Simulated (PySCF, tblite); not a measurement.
**A complex of hydrogen fluoride and thiirane**

A gas-phase complex of hydrogen fluoride and thiirane; neutral, singlet. The structure comes from a short search (6 tight-binding starts) and was relaxed by PBE0-D3(BJ)/def2-SVPD; another way of binding may lie lower. Frequencies by PBE0-D3(BJ)/def2-SVPD show no clear imaginary mode.

Parts: 1 = hydrogen fluoride (F), atoms 1–2; 2 = thiirane (C1CS1), atoms 3–9.

```xyz
9

F    -0.151   -0.208    0.512
H    -0.548   -0.802   -0.109
C    -0.072   -3.538   -0.146
C     0.770   -2.978   -1.221
S    -0.974   -2.464   -1.309
H    -0.350   -4.592   -0.197
H     0.038   -3.128    0.860
H     1.469   -2.180   -0.964
H     1.089   -3.637   -2.030
```
Atom numbers follow the order of the file, from 1.

Contacts between parts, classed by geometry: H2···S5 2.094 Å (hydrogen bond, 164°).

Interaction energies are complex less parts, with the parts frozen as they stand in it; counterpoise-corrected, in kcal/mol (PySCF).

(1) Give the interaction energy at each level run.

(2) What holds them together? Decompose the wB97M-D3(BJ)/def2-TZVPD energy: frozen parts, their antisymmetrised product, then relaxation.

The parts were also relaxed and run alone, at the levels used for the complex: vibrations by PBE0-D3(BJ)/def2-SVPD; shieldings by PBE0/pcSseg-2; core levels by delta-SCF with SCAN, pcX-2 on the ionised atom and pcseg-1 elsewhere, spin-free X2C (2p3/2 is the spin-free 2p value less a third of a first-order spin-orbit splitting).

Values alone: F1–H2 bond (Å): 0.920; stretch carried by H2 (cm⁻¹, harmonic): 4151; its infrared intensity (km/mol): 127; shielding of H2 (ppm): 29.19; shielding of S5 (ppm): 766.4; shielding of F1 (ppm): 410.9; F1 1s core level (eV): 694.12; C4 1s core level (eV): 291.74; S5 2p3/2 core level (eV): 169.22.

(3) What does binding change?

Results:

(1) 
```json
{"level": "wB97M-D3(BJ)/def2-TZVPD", "interaction": "-8.34", "superposition error removed": "-0.09"}
{"level": "PBE0-D3(BJ)/def2-TZVPD", "interaction": "-9.41", "superposition error removed": "-0.09"}
```

(2) electrostatic -12.3, Pauli repulsion +14.2, orbital relaxation -9.1, dispersion correction -1.3 kcal/mol, which sum to the value before the counterpoise correction; the Pauli term holds the exchange-correlation of the frozen density too. Of the attraction, 54 % is electrostatic, 40 % is orbital relaxation, 6 % is dispersion correction.

(3) 
```json
{"property": "F1–H2 bond (Å)", "alone": "0.920", "in the complex": "0.946", "change": "+0.026"}
{"property": "stretch carried by H2 (cm⁻¹, harmonic)", "alone": "4151", "in the complex": "3540", "change": "-611"}
{"property": "its infrared intensity (km/mol)", "alone": "127", "in the complex": "1262", "change": ""}
{"property": "shielding of H2 (ppm)", "alone": "29.19", "in the complex": "25.38", "change": "-3.81"}
{"property": "shielding of S5 (ppm)", "alone": "766.4", "in the complex": "784.8", "change": "+18.4"}
{"property": "shielding of F1 (ppm)", "alone": "410.9", "in the complex": "392.5", "change": "-18.4"}
{"property": "F1 1s core level (eV)", "alone": "694.12", "in the complex": "691.93", "change": "-2.19"}
{"property": "C4 1s core level (eV)", "alone": "291.74", "in the complex": "292.25", "change": "+0.50"}
{"property": "S5 2p3/2 core level (eV)", "alone": "169.22", "in the complex": "169.94", "change": "+0.72"}
```

Cost (inputs of 9 atoms), on one thread of Arm Neoverse V2: PBE0/pcSseg-2 NMR shielding in PySCF, 25 s. The hosts were shared with other jobs, which can slow a run.
